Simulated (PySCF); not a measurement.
The PySCF input:
```python
from pyscf import gto, scf, dft

mol = gto.Mole()
mol.atom = '''
    C    -0.00000000   -0.00000000   -1.07903369
    S     0.00000000    0.00000000    0.40463763
'''
mol.basis = 'def2-svp'
mol.charge = 1
mol.spin = 1
mol.verbose = 4
mol.build()

mf = dft.ROKS(mol)
mf.xc = 'b3lyp'
mf.kernel()
```

### Question
Estimate the nuclear repulsion energy that B3LYP/def2-SVP (PySCF) returns for this input.

### Answer
34.2401 Eh

### Question
What Mulliken (on the basis functions themselves) charges in atom order does B3LYP/def2-SVP give?

### Answer
C1 0.37, S2 0.63

### Question
What total energy does B3LYP/def2-SVP give?

### Answer
-11854.6562 eV

### Question
Predict the number of basis functions from B3LYP/def2-SVP.

### Answer
32

These values belong to the state on which the SCF converged, which isn't shown to be the lowest.
